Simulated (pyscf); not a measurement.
Atom transfer: `[N][F]` [triplet] + `[F][Si]([F])([F])[F]` -> `[F][N][F]` [doublet] + `[F][Si]([F])[F]` [doublet]

Gas phase, triplet surface, charge 0. Bonds broken: F3–Si4. Bonds formed: N1–F3. Single points on ωB97X-D3(BJ)/def2-SVP structures (PySCF, gas phase).

Transition state (Å):

```xyz
7

N      0.1324    -0.8174     1.9117
F     -0.4610     0.2853     2.2330
F     -0.1417    -0.8929     0.3856
Si    -0.9494     0.0231    -1.3118
F     -2.3570     0.2614    -0.5561
F     -0.0603     1.3501    -1.0730
F     -1.2903    -0.0100    -2.8932
```

One imaginary mode, 852i cm⁻¹; descent along it reached the two sides named.

```csv
bond,change,reactant side (Å),saddle,product side
F3–Si4,breaks,1.591,2.091,3.0
N1–F3,forms,3.0,1.552,1.344
```

Electronic energies relative to the separated reactants (kcal/mol):

| level | barrier | reaction energy | reverse barrier |
|---|---|---|---|
| ωB97X-D3(BJ)/def2-TZVP | 106.6 | +94.4 | 12.2 |
| PBE/def2-TZVP | 83.6 | +80.5 | 3.1 |
| r²SCAN/def2-TZVP | 94.4 | +90.9 | 3.6 |
| B3LYP-D3(BJ)/def2-TZVP | 98.2 | +92.0 | 6.3 |
| PBE0-D3(BJ)/def2-TZVP | 98.7 | +90.0 | 8.7 |
| M06-2X/def2-TZVP | 108.3 | +98.0 | 10.3 |
| ωB97M-D3(BJ)/def2-TZVP | 106.3 | +96.1 | 10.2 |
| HF/def2-TZVP | 139.2 | +115.8 | 23.4 |

With ωB97M-D3(BJ)/def2-TZVP energies and thermal terms (ideal gas, 1 atm, RRHO with modes under 100 cm⁻¹ raised to 100, one conformer, R ln 2 for chiral ones without a mode under 150 cm⁻¹), in kcal/mol:

| T (K) | ΔH‡ | ΔG‡ | ΔH | ΔG |
|---|---|---|---|---|
| 298 | 105.8 | 113.6 | +95.7 | +93.2 |
| 600 | 106.3 | 121.3 | +95.4 | +90.8 |
| 900 | 106.8 | 128.8 | +95.2 | +88.6 |
| 1200 | 107.2 | 136.0 | +94.9 | +86.5 |

The same reactants can also swap a fluorine each way over a lower saddle, which gives back :N–F [triplet] + F–Si(F)(F)–F and so no new products (barrier +76.5 kcal/mol at ωB97M-D3(BJ)/def2-TZVP, against +106.3 kcal/mol here). F–N•–F + F–Si•(F)–F also meet on a surface of lower spin, which isn't treated here. One saddle was located; it need not be the lowest between these sides. The angle at the transferred F is 148°.
